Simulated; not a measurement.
We consider zinc-blende HgSe, described by PBE (plane waves, PAW).

Numerical settings: plane-wave cutoff 520 eV, 20×20×20 k mesh, Fermi–Dirac smearing 0.05 eV, perturbation theory, scalar-relativistic PAW data made under PBE.

The cell has the measured lattice: a = 6.0850 Å, b = 6.0850 Å, c = 6.0850 Å, α = 90.00°, β = 90.00°, γ = 90.00°.

### Question
What does this level give for the TO(Γ) frequency?

### Answer

TO(Γ) frequency: 135 cm⁻¹

Note: the solid has no gap at this level, which affects its response; the cell isn't this level's own, so it is under some stress, which shifts stiffness and frequencies. At this level and cell the lattice also has a small imaginary mode at X (14i cm⁻¹), so the structure is not a minimum here.

Spin–orbit coupling is not included; it can shift volumes and moduli of such heavy elements.

The program is an electronic-structure code.
